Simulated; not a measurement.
**One elementary step**

Start structure (SiNH$_{7}$, singlet), relaxed at PBE0-D4/def2-TZVP:

```xyz
9
angstrom
Si 0.3150 -0.2485 1.3915
H 1.3807 -0.8849 0.5807
H 0.6403 -0.5040 2.8272
H -1.0108 -0.8575 1.1274
H 0.2889 1.2220 1.2030
H 0.4552 0.6414 -2.0153
N -0.3429 0.2700 -1.5146
H -1.0972 0.9390 -1.6107
H -0.6292 -0.5775 -1.9892
```

The step: SiH₄ + NH₃ → SiNH₅ ([NH2][SiH3]) + H₂; bonds formed: Si1–N7, H2–H6; bonds broken: Si1–H2, H6–N7. Program: an electronic-structure code. Basis: def2-TZVPP and def2-QZVPP. Cores are frozen in the correlated methods. Extrapolation: Hartree–Fock as exp(−7.88 √X), correlation as X^−2.97. Energies below are by CCSD(T) at an estimated basis limit (MP2 extrapolated from triple and quadruple zeta, plus CCSD(T) − MP2 in triple zeta).

(1) What are the electronic barrier and the energy of the step, from the start structure to the end structure? (To be estimated.)

The T1 diagnostic stays at or below 0.012.

## Answers

(1) Computed: Barrier 47.03 kcal/mol; step energy -3.43 kcal/mol (downhill); reverse barrier, their difference, 50.47 kcal/mol. Barrier and step energy count from the start structure, the reverse barrier from the end structure.

The saddle point: One imaginary mode of 1352i cm⁻¹.
| pair | start (Å) | saddle (Å) | end (Å) |
| --- | --- | --- | --- |
| Si1–N7 | 3.02 | 1.88 | 1.72 |
| H2–H6 | 3.15 | 1.17 | 0.75 |
| Si1–H2 | 1.48 | 1.87 | 4.23 |
| H6–N7 | 1.01 | 1.19 | 2.72 |

Zero-point energy (harmonic, PBE0-D4): ZPE is 42.65 kcal/mol at the start and 40.49 kcal/mol at the saddle, so the barrier goes from 47.03 to 44.87 kcal/mol.

Labels in which every atom is bracketed show which atoms are joined, not bond orders.

For scale, one of the runs: CCSD(T)/def2-TZVPP, 171 basis functions, launched by `dft run in.yaml --threads 2 --pin off --events-out ev --progress --plain --max-ram 4352MiB`. Hardware: 2 CPU threads of an Intel Xeon 6975P-C, shared host. Wall time 7.5 s; peak host memory 1.6 GiB.
